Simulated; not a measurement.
Input for the program: R-CCSD(T)/def2-TZVPPD on SiH4 (SMILES [SiH4]). Files ending in .json are basis or fitting sets from the Basis Set Exchange.

Input:
```yaml
crystal:
  periodic: [false, false, false]
  atoms:
    - {symbol: Si, position_ang: [0.19509267, -0.00970973, 0.03556828]}
    - {symbol: H, position_ang: [-0.61411930, -1.17604210, 0.45011041]}
    - {symbol: H, position_ang: [-0.44401611, 1.23783362, 0.51022605]}
    - {symbol: H, position_ang: [0.27286745, 0.02523825, -1.44509722]}
    - {symbol: H, position_ang: [1.56163333, -0.11595340, 0.59032957]}
basis:
  gaussian:
    orbitals: def2-TZVPPD.json
magnetization: {spin_polarized: false}
correlation: {method: ccsd_t, electrons: outside_noble_gas}
scf: {lower_state_search: off}
```

The log:

```
Functional definition: HF
[...]
these checks for a lower state are left out or cut short: stability, starts, cluster_reference, orbital_swaps, neighbouring_geometries, increment
integrals: 0.17 GiB planned
630 factors; integrals over basis functions are off by at most 7.8e-4 eV
mean field: 0.17 GiB planned
mean field evaluation 1: about -7924.8812 eV, gradient 1.0e1 eV
mean field evaluation 2: about -7924.8818 eV, gradient 1.0e1 eV
mean field evaluation 4: about -7925.5488 eV, gradient 3.5e-1 eV
mean field evaluation 8: about -7925.5495 eV, gradient 1.4e-5 eV
mean field -7925.54951535 eV, -291.2585725589 hartree, gradient 5.8e-7 eV, S^2 0.000000; 0 other end points of the search recorded, 0 dependent functions left out
5 core orbitals not correlated
reference -7925.54951535 eV, -291.2585725589 hartree; 4, 4 occupied and 107, 107 virtual orbitals, 630 factors
second order -3.92054643 eV of doubles, -0.00000000 eV of singles
coupled cluster: 0.40 GiB planned
cycle   1  -4.50919898 eV  change   -5.9e-1 eV  update   5.5e-2
cycle   2  -4.72628216 eV  change   -2.2e-1 eV  update   1.9e-2
cycle   3  -4.73226281 eV  change   -6.0e-3 eV  update   4.3e-3
cycle   4  -4.73064424 eV  change    1.6e-3 eV  update   1.5e-3
cycle   5  -4.73027382 eV  change    3.7e-4 eV  update   4.1e-4
cycle   6  -4.73027586 eV  change   -2.0e-6 eV  update   8.9e-5
cycle   7  -4.73029327 eV  change   -1.7e-5 eV  update   2.2e-5
cycle   8  -4.73029678 eV  change   -3.5e-6 eV  update   5.2e-6
perturbative correction -0.10586384 eV, -0.0038904243 hartree
Total energy: -7930.38567597 eV, -291.4362981836 hartree
Checks for a lower state left out: stability, starts, cluster_reference, orbital_swaps, neighbouring_geometries, increment
```

The run converged.

Cost: about 1.9 core-seconds (a rough figure).
